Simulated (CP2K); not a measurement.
# UBLYP/DZVP-MOLOPT-SCAN-GTH (core potential, electric field (0, 0.002, 0) a.u., ngrids 4) run of AlNH2Cl (SMILES [NH2][Al][Cl]), part 2 of 2

CP2K 2026.2. Earlier steps stand in the parts before.

### Step 3. The singlet cation at the same level

Input file gas.inp:

```
&GLOBAL
   PROJECT gas
   RUN_TYPE ENERGY
   PRINT_LEVEL MEDIUM
&END GLOBAL

&FORCE_EVAL
   METHOD QS
   &DFT
      BASIS_SET_FILE_NAME BASIS_MOLOPT_UZH
      POTENTIAL_FILE_NAME GTH_POTENTIALS
      CHARGE 1
      MULTIPLICITY 1
      &QS
         METHOD GAPW
         EPS_DEFAULT 1.0E-10
      &END QS
      ! real-space grids
      &MGRID
         CUTOFF 320
         REL_CUTOFF 40
         NGRIDS 4
      &END MGRID
      &POISSON
         PERIODIC NONE
         POISSON_SOLVER WAVELET
      &END POISSON
      &SCF
         SCF_GUESS ATOMIC
         EPS_SCF 5.0E-07
         MAX_SCF 80
         ADDED_MOS 5
         &DIAGONALIZATION
            ALGORITHM STANDARD
         &END DIAGONALIZATION
         &MIXING
            METHOD BROYDEN_MIXING
            ALPHA 0.3
            NBUFFER 8
         &END MIXING
      &END SCF
      ! exchange and correlation
      &XC
         &XC_FUNCTIONAL
            &GGA_X_B88
            &END GGA_X_B88
            &GGA_C_LYP
            &END GGA_C_LYP
         &END XC_FUNCTIONAL
      &END XC
      &EXTERNAL_POTENTIAL
         FUNCTION A*(Y-B)
         PARAMETERS A B
         VALUES -0.002 5.1
         UNITS hartree*bohr^-1 angstrom
      &END EXTERNAL_POTENTIAL
      ! extra output
      &PRINT
         &MOMENTS
            PERIODIC F
            REFERENCE COM
            MAX_MOMENT 1
         &END MOMENTS
         &MO ON
            ENERGIES T
            OCCUPATION_NUMBERS T
            NDIGITS 6
            &EACH
               QS_SCF 0
            &END EACH
            ADD_LAST NUMERIC
         &END MO
         &HIRSHFELD OFF
         &END HIRSHFELD
      &END PRINT
   &END DFT
   &SUBSYS
      ! box in angstrom
      &CELL
         ABC [angstrom] 10.2 10.2 10.2
         PERIODIC NONE
      &END CELL
      &COORD
         N      4.243900     5.824900     4.951400
         Al     5.195900     5.071600     6.232500
         Cl     6.700300     3.713500     5.624200
         H      3.499700     6.486500     5.099900
         H      4.376700     5.645900     3.967500
      &END COORD
      &KIND N
         BASIS_SET DZVP-MOLOPT-SCAN-GTH-q5
         POTENTIAL GTH-BLYP-q5
      &END KIND
      &KIND Al
         BASIS_SET DZVP-MOLOPT-SCAN-GTH-q3
         POTENTIAL GTH-BLYP-q3
      &END KIND
      &KIND Cl
         BASIS_SET DZVP-MOLOPT-SCAN-GTH-q7
         POTENTIAL GTH-BLYP-q7
      &END KIND
      &KIND H
         BASIS_SET DZVP-MOLOPT-SCAN-GTH-q1
         POTENTIAL GTH-BLYP-q1
      &END KIND
   &END SUBSYS
&END FORCE_EVAL
```

The run is started by

```console
$ OMP_NUM_THREADS=1 cp2k.psmp gas.inp > gas.out
```

Log:

```text
CP2K| version string:                                       CP2K version 2026.2
 CP2K| Input file name                                                   gas.inp

 GLOBAL| Basis set file name                                    BASIS_MOLOPT_UZH
 GLOBAL| Potential file name                                      GTH_POTENTIALS
 GLOBAL| Coordinate file name                                      __STD_INPUT__
 GLOBAL| Method name                                                        CP2K
 GLOBAL| Project name                                                        gas
 GLOBAL| Run type                                                         ENERGY
 GLOBAL| FFT library                                                       FFTW3
 GLOBAL| Diagonalization library                                       ScaLAPACK
 GLOBAL| Global print level                                               MEDIUM
 GLOBAL| Total number of message passing processes                             1
 GLOBAL| Number of threads for this process                                    1
 GLOBAL| CPU model name                                                  UNKNOWN

 CELL| Volume [angstrom^3]:                                          1061.208000
 CELL| Vector a [angstrom]:      10.200     0.000     0.000   |a| =    10.200000
 CELL| Vector b [angstrom]:       0.000    10.200     0.000   |b| =    10.200000
 CELL| Vector c [angstrom]:       0.000     0.000    10.200   |c| =    10.200000
 CELL| Angle (b,c), alpha [degree]:                                    90.000000
 CELL| Angle (a,c), beta  [degree]:                                    90.000000
 CELL| Angle (a,b), gamma [degree]:                                    90.000000
 CELL| Numerically orthorhombic:                                             YES
 CELL| Periodicity                                                          NONE

 GENERATE|  Preliminary Number of Bonds generated:                             0
 GENERATE|  Achieved consistency in connectivity generation.

 DFT| Spin restricted Kohn-Sham (RKS) calculation                            RKS
 DFT| Multiplicity                                                             1
 DFT| Number of spin states                                                    1
 DFT| Charge                                                                   1
 DFT| Self-interaction correction (SIC)                                       NO
 DFT| Cutoffs: density                                              1.000000E-10
 DFT|          gradient                                             1.000000E-10
 DFT|          tau                                                  1.000000E-10
 DFT|          cutoff_smoothing_range                               0.000000E+00
 DFT| XC density smoothing                                                  NONE
 DFT| XC derivatives                                                          PW

 FUNCTIONAL| GGA_X_B88:
 FUNCTIONAL| {scale=1.000, spin-unpolarized}
 FUNCTIONAL| GGA_C_LYP:
 FUNCTIONAL| {scale=1.000, spin-unpolarized}

 QS| Method:                                                                GAPW
 QS| Density plane wave grid type                        NON-SPHERICAL FULLSPACE
 QS| Number of grid levels:                                                    4
 QS| Density cutoff [a.u.]:                                                160.0
 QS| Multi grid cutoff [a.u.]: 1) grid level                               160.0
 QS|                           2) grid level                                53.3
 QS|                           3) grid level                                17.8
 QS|                           4) grid level                                 5.9
 QS| Grid level progression factor:                                          3.0
 QS| Relative density cutoff [a.u.]:                                        20.0
 QS| Interaction thresholds: eps_pgf_orb:                                1.0E-05
 QS|                         eps_filter_matrix:                          0.0E+00
 QS|                         eps_core_charge:                            1.0E-12
 QS|                         eps_rho_gspace:                             1.0E-10
 QS|                         eps_rho_rspace:                             1.0E-10
 QS|                         eps_gvg_rspace:                             1.0E-05
 QS|                         eps_ppl:                                    1.0E-02
 QS|                         eps_ppnl:                                   1.0E-07
 QS| GAPW|      One center basis from orbital basis primitives
 QS| GAPW|                   eps_fit:                                    1.0E-04
 QS| GAPW|                   eps_iso:                                    1.0E-12
 QS| GAPW|                   eps_svd:                                    1.0E-08
 QS| GAPW|                   eps_cpc:                                    1.0E-10
 QS| GAPW|   atom-r-grid: quadrature:                                     GC_LOG
 QS| GAPW|      atom-s-grid:  max l :                                          4
 QS| GAPW|      max_l_rho0 :                                                   2
 QS| GAPW|      At least one kind is NOT PAW, i.e. it has only soft AO
 QS| GAPW|      The NOT PAW atoms are treated fully GPW

 ATOMIC KIND INFORMATION

  1. Atomic kind: N                                     Number of atoms:       1

     Orbital Basis Set                                   DZVP-MOLOPT-SCAN-GTH-q5

[... 180 lines left out ...]
  Step     Update method      Time    Convergence         Total energy    Change
[... 4 lines left out ...]
 *** WARNING in pw/ps_wavelet_methods.F:234 :: Density non-zero on the ***
[... 4 lines left out ...]
 *** WARNING in pw/ps_wavelet_methods.F:234 :: Density non-zero on the ***
[... 4 lines left out ...]
 *** WARNING in pw/ps_wavelet_methods.F:234 :: Density non-zero on the ***
[... 4 lines left out ...]
 *** WARNING in pw/ps_wavelet_methods.F:234 :: Density non-zero on the ***
 *** edges of the unit cell: wrong results in WAVELET solver           ***

     6 Broy./Diag. 0.30E+00    1.2     0.04102925       -27.6011522458  4.36E-01

 *** WARNING in pw/ps_wavelet_methods.F:234 :: Density non-zero on the ***
 *** edges of the unit cell: wrong results in WAVELET solver           ***

     7 Broy./Diag. 0.30E+00    1.2     0.01443942       -27.8490641316 -2.48E-01
     8 Broy./Diag. 0.30E+00    1.2     0.00470944       -27.8433840337  5.68E-03
     9 Broy./Diag. 0.30E+00    1.3     0.00902432       -27.8660900887 -2.27E-02
    10 Broy./Diag. 0.30E+00    1.3     0.00733988       -27.9013587479 -3.53E-02
    11 Broy./Diag. 0.30E+00    1.3     0.00169190       -27.8580283016  4.33E-02
    12 Broy./Diag. 0.30E+00    1.3     0.00055402       -27.8643202577 -6.29E-03
    13 Broy./Diag. 0.30E+00    1.3     0.00164691       -27.8667522682 -2.43E-03
    14 Broy./Diag. 0.30E+00    1.3     0.00074607       -27.8727636286 -6.01E-03
    15 Broy./Diag. 0.30E+00    1.3     0.00014845       -27.8684020251  4.36E-03
    16 Broy./Diag. 0.30E+00    1.4     0.00008071       -27.8683777729  2.43E-05
    17 Broy./Diag. 0.30E+00    1.4     0.00010427       -27.8684422241 -6.45E-05
    18 Broy./Diag. 0.30E+00    1.4     0.00004737       -27.8687574016 -3.15E-04
    19 Broy./Diag. 0.30E+00    1.4     0.00001049       -27.8685419215  2.15E-04
    20 Broy./Diag. 0.30E+00    1.4     0.00001699       -27.8685816996 -3.98E-05
    21 Broy./Diag. 0.30E+00    1.4     0.00001142       -27.8685294453  5.23E-05
    22 Broy./Diag. 0.30E+00    1.4     0.00000233       -27.8685885326 -5.91E-05
    23 Broy./Diag. 0.30E+00    1.4     0.00000335       -27.8686026873 -1.42E-05
    24 Broy./Diag. 0.30E+00    1.4     0.00000506       -27.8686079861 -5.30E-06
    25 Broy./Diag. 0.30E+00    1.4     0.00000188       -27.8685887339  1.93E-05
    26 Broy./Diag. 0.30E+00    1.3     0.00000027       -27.8685981240 -9.39E-06

  *** SCF run converged in    26 steps ***

  Electronic density on regular grids:        -15.8909933213        0.1090066787
  Core density on regular grids:                9.9999999986       -7.0000000014
  Hard and soft densities (Lebedev):          -19.6287305785      -19.5197236705
  Total Rho_soft + Rho1_hard - Rho1_soft      -16.0000002294
  Total charge density (r-space):              -6.0000002308
  Total Rho_soft + Rho0_soft (g-space):         0.9999997455

  Overlap energy of the core charge distribution:               0.00000020436146
  Self energy of the core charge distribution:                -67.10801593714440
  Core Hamiltonian energy:                                     16.97037746404357
  Hartree energy:                                              34.45194154554071
  Exchange-correlation energy:                                 -6.51047892594020

  GAPW| Exc from hard and soft atomic rho1:                    -0.09110670313355
  GAPW| local Eh = 1 center integrals:                         -5.54343477748845

  Total energy:                                               -27.86859812398183

 MO| EIGENVALUES AND OCCUPATION NUMBERS
 MO|
 MO|  Index      Eigenvalue [a.u.]        Eigenvalue [eV]             Occupation
 MO|      1              -0.970889             -26.419243               2.000000
 MO|      2              -0.953801             -25.954235               2.000000
 MO|      3              -0.644987             -17.550998               2.000000
[... 9 lines of this table left out ...]
 MO|     13              -0.026636              -0.724808               0.000000
 MO| Sum:                                                              16.000000
 MO| E(Fermi):           -0.443380 a.u.        -12.064971 eV
 MO| Band gap:            0.038619 a.u.          1.050869 eV

 !-----------------------------------------------------------------------------!
                     Mulliken Population Analysis

 #  Atom  Element  Kind  Atomic population                           Net charge
       1     N        1          5.303767                             -0.303767
       2     Al       2          1.826370                              1.173630
       3     Cl       3          7.095811                             -0.095811
       4     H        4          0.895700                              0.104300
       5     H        4          0.878352                              0.121648
 # Total charge                             16.000000                  1.000000

 !-----------------------------------------------------------------------------!

 ELECTRIC/MAGNETIC MOMENTS
  Reference Point [Bohr]             10.72123170      8.72665101     10.74359050
  Charges
    Electronic=    -16.00000000    Core=    17.00000000    Total=     1.00000000
  Dipoles are based on the traditional operator.
  Dipole moment [Debye]
    X= -0.3520720E+01 Y=  0.3430535E+01 Z=  0.2977740E+01  Total=      5.7472577

 ENERGY| Total FORCE_EVAL ( QS ) energy [hartree]            -27.868598123981830

 MEMORY| Estimated peak process memory [MiB]                                1298

 -------------------------------------------------------------------------------
 ----                             MULTIGRID INFO                            ----
 -------------------------------------------------------------------------------
 count for grid        1:           9127          cutoff [a.u.]          160.00
 count for grid        2:           9488          cutoff [a.u.]           53.33
 count for grid        3:           5693          cutoff [a.u.]           17.78
 count for grid        4:           1846          cutoff [a.u.]            5.93
 total gridlevel count  :          26154

 -------------------------------------------------------------------------------
 -                                                                             -
 -                                T I M I N G                                  -
 -                                                                             -
 -------------------------------------------------------------------------------
 SUBROUTINE                       CALLS  ASD         SELF TIME        TOTAL TIME
                                MAXIMUM       AVERAGE  MAXIMUM  AVERAGE  MAXIMUM
 CP2K                                 1  1.0    0.027    0.027   34.903   34.903
 qs_energies                          1  2.0    0.000    0.000   34.500   34.500
 scf_env_do_scf                       1  3.0    0.000    0.000   34.042   34.042
 scf_env_do_scf_inner_loop           26  4.0    0.002    0.002   34.042   34.042
 qs_ks_update_qs_env                 26  5.0    0.000    0.000   26.600   26.600
 rebuild_ks_matrix                   26  6.0    0.000    0.000   26.599   26.599
 qs_ks_build_kohn_sham_matrix        26  7.0    0.004    0.004   26.599   26.599
 fft_wrap_pw1pw2                    551  9.9    0.008    0.008   16.228   16.228
 fft_wrap_pw1pw2_160                392 11.1    0.127    0.127   15.948   15.948
 qs_vxc_create                       26  8.0    0.000    0.000   14.151   14.151
 xc_vxc_pw_create                    26  9.0    0.224    0.224   14.151   14.151
 fft3d_s                            552 11.9    9.731    9.731    9.739    9.739
 xc_rho_set_and_dset_create          26 10.0    0.145    0.145    8.545    8.545
 pw_poisson_solve                    26  8.0    0.237    0.237    7.376    7.376
 xc_pw_derive                       156 11.0    0.001    0.001    7.236    7.236
 -------------------------------------------------------------------------------

 -------------------------------------------------------------------------------
```

It took 35 s on 1 thread of Arm Neoverse V2, shared host; peak memory 1.3 GiB.

### Step 4. What came out

What follows sums up all 2 parts.

Level: UBLYP/DZVP-MOLOPT-SCAN-GTH (core potential, electric field (0, 0.002, 0) a.u., ngrids 4).

| quantity | value |
| --- | --- |
| doublet AlNH2Cl: total energy | -28.16951 Eh |
| doublet AlNH2Cl: dipole moment | 2.50 D |
| doublet AlNH2Cl: ⟨S²⟩ | 0.752 |
| singlet cation: total energy | -27.86860 Eh |
| singlet cation: HOMO–LUMO gap | 1.05 eV |
| vertical ionisation energy (to the singlet cation) | 8.188 eV |

What this shows: The vertical ionisation energy comes to 8.19 eV (790 kJ/mol). Only the singlet of the ionised species was computed; a triplet could lie lower.
